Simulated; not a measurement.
Stretching the Cl1–H2 bond in HCl (multiplicity 1 held). Energies count from the point at 1.282 Å.


Signs of static correlation in cc-pV(T+d)Z, with CASSCF(8,5), from runs.

```csv
R (Å),T1 of restricted CCSD,⟨S²⟩ of UHF,largest double amplitude of restricted CCSD,weight of the CASSCF reference in MRCISD,CASSCF natural occupations
1.026,0.006,0.000,0.043,0.934,2.00 2.00 2.00 1.99 0.02
1.154,0.006,0.000,0.042,0.933,2.00 2.00 2.00 1.98 0.02
1.282,0.006,0.000,0.044,0.932,2.00 2.00 2.00 1.98 0.02
1.410,0.006,0.000,0.058,0.932,2.00 2.00 2.00 1.97 0.04
1.538,0.007,0.000,0.086,0.931,2.00 2.00 2.00 1.95 0.05
1.731,0.009,[?],0.137,0.931,2.00 2.00 2.00 1.91 0.09
1.923,[?],0.492,0.196,0.931,2.00 2.00 2.00 1.85 0.15
2.244,0.023,0.824,0.313,0.932,2.00 2.00 2.00 1.69 0.31
2.564,0.037,0.942,0.447,0.933,2.00 2.00 2.00 1.50 0.50
2.949,0.055,0.990,0.602,0.934,2.00 2.00 2.00 1.30 0.70
3.461,0.071,1.006,0.755,0.934,2.00 2.00 2.00 1.13 0.87
4.102,0.079,1.009,0.854,0.934,2.00 2.00 2.00 1.05 0.95
5.128,0.081,1.010,0.904,0.934,2.00 2.00 2.00 1.01 0.99
```

Task: Fill in the missing entries.

Result: 
- 1.731, ⟨S²⟩ of UHF: 0.030
- 1.923, T1 of restricted CCSD: 0.013

Doubts at one or more of the structures used: a restricted determinant that unrestricted orbitals would lower (R-CCSD(T)/cc-pV(T+d)Z); other coupled-cluster roots lie near (R-CCSD(T)/cc-pV(T+d)Z); T1 above 0.05 (R-CCSD(T)/cc-pV(T+d)Z, U-CCSD(T)/cc-pV(T+d)Z); a spin-contaminated determinant (U-CCSD(T)/cc-pV(T+d)Z).
